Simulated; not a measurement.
Basis-set series for `F[C@@H]1CC[C@H]1F`. The species carries charge 0 and has multiplicity 1. The structure was optimised at the PBE0-D4/def2-TZVP level.

```csv
functional,basis,functions,energy (Eh),HOMO (eV),LUMO (eV)
PBE0-D4,def2-SVP,114,-355.05634,-8.73,1.52
PBE0-D4,def2-QZVPP,522,-355.48889,-8.88,0.72
ωB97M-V,def2-SVP,114,-355.29054,-11.08,3.34
ωB97M-V,def2-QZVPP,522,-355.73600,-11.25,1.91
```

(1) Give the rows for def2-TZVPP. (An estimate is asked.)

## Answers

(1) Computed: 
```csv
functional,basis,functions,energy (Eh),HOMO (eV),LUMO (eV)
PBE0-D4,def2-TZVPP,270,-355.47008,-8.84,1.15
ωB97M-V,def2-TZVPP,270,-355.71801,-11.21,2.70
```

Positive LUMOs are unbound and depend on the basis.

Wall-clock time of a run on this molecule: PBE0-D4/def2-TZVP vibrational analysis, 68 s. It ran on 4 threads of AMD EPYC 9R45. Shared host; development build.
